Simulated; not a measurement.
`CCC(C)(C)S` + `NCN` → `CCNCN` + `CC(C)S`  (substitution at a C–C bond)

Isolated molecules relaxed with PBE0-D4/def2-TZVP; ΔE leaves out vibrations. CBS: MP2 limit from def2 TZ/QZ plus the TZ coupled-cluster correction, frozen cores. Functionals use def2-TZVPP. B3LYP here is the variant with VWN-RPA as its local correlation; programs differ in this. Each species was taken in one conformer, which may not be the lowest.

**Question.** Is it downhill or uphill in electronic energy at CCSD(T)/CBS, and by how much? (Best estimate.)

**Answer.** Computed: Uphill: ΔE = +8.3 kcal/mol.

**Question.** What do these levels give: ωB97X-V, ωB97M-V, B3LYP, MP2/def2-TZVPP, HF/def2-QZVPP, MP2/def2-QZVPP? (Best estimate.)

**Answer.** The calculation gave: ωB97X-V 6.9, ωB97M-V 7.7, B3LYP 4.0, MP2/def2-TZVPP 9.7, HF/def2-QZVPP 2.8, MP2/def2-QZVPP 9.7 kcal/mol.

Largest T1 diagnostic among the species: 0.009.

In def2-TZVPP, CCSD(T) changes the Hartree–Fock value by +5.3 kcal/mol (the triples alone add +0.8 kcal/mol) and MP2 changes it by +6.7 kcal/mol. The D4 term adds +2.4 kcal/mol with B3LYP and +1.3 kcal/mol with PBE0; it sums over pairs of atoms, weighted by their polarisabilities, and B3LYP, whose exchange is more repulsive, gets the larger term.

Wall-clock times of runs on species here: PBE0-D4/def2-TZVP vibrational analysis (2 runs), 65 to 93 s each. They ran on 2 to 4 threads of Arm Neoverse V1 (where recorded). Some shared hosts; development build.
